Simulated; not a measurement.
Input file for the program: R-CCSD(T)/aug-cc-pVTZ on CH2O (SMILES C=O).

Input:
```yaml
crystal:
  periodic: [false, false, false]
  atoms:
    - {symbol: C, position_ang: [0.28655773, 0.39247349, 3.17832215]}
    - {symbol: O, position_ang: [0.03379114, -0.75418403, 2.92003180]}
    - {symbol: H, position_ang: [0.35901802, 0.74636071, 4.22501922]}
    - {symbol: H, position_ang: [0.45754187, 1.14271923, 2.38728970]}
basis:
  gaussian:
    orbitals: aug-cc-pVTZ
magnetization: {spin_polarized: false}
correlation: {method: ccsd_t, electrons: outside_noble_gas}
scf: {lower_state_search: off}
```

Question: Give the final energy of this run.

Answer: -114.3428 hartree (reference determinant -113.9140, T1 diagnostic 0.015).

Question: How many basis functions does it have, and what does it roughly cost on one machine?

Answer: 138 functions; about 18 core-seconds (a rough figure).
